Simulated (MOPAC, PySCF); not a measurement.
C2H4O2, SMILES `CC(=O)O` (O–C–O–H torsion 0°), neutral singlet in the gas phase. 

Cartesian coordinates (Å):
SMILES: O=C(O)C
```xyz
8

C     -0.9469    -0.1424     0.0748
C      0.4768     0.3118     0.1244
O      0.8883     1.2792     0.7032
O      1.2839    -0.5081    -0.5749
H     -1.0258    -1.1533     0.4793
H     -1.5680     0.5405     0.6480
H     -1.2860    -0.1802    -0.9621
H      2.1778    -0.1474    -0.4928
```
Charge 0, spin multiplicity 1.

All levels are single points at this geometry (PBE0-D3(BJ)/def2-TZVP); Pople sets use spherical d functions. Orbital energies aren't observables, and empty levels follow the basis.

M06-2X/6-31G* in PySCF gives gap (eV) = 11.25.

**Question.** Estimate the gap (eV) from each of these levels: PBE0-D3(BJ)/def2-TZVP in PySCF; PBE/6-31G* in PySCF; SVWN5/6-31G* in PySCF; HF/3-21G in PySCF; HF/6-31G* in PySCF; HF/STO-3G in PySCF; AM1 in MOPAC; PM3 in MOPAC.

**Answer.** 
```tsv
level	gap (eV)
PBE0-D3(BJ)/def2-TZVP in PySCF	8.39
PBE/6-31G* in PySCF	5.53
SVWN5/6-31G* in PySCF	5.47
HF/3-21G in PySCF	17.15
HF/6-31G* in PySCF	17.31
HF/STO-3G in PySCF	17.96
AM1 in MOPAC	12.79
PM3 in MOPAC	12.48
```
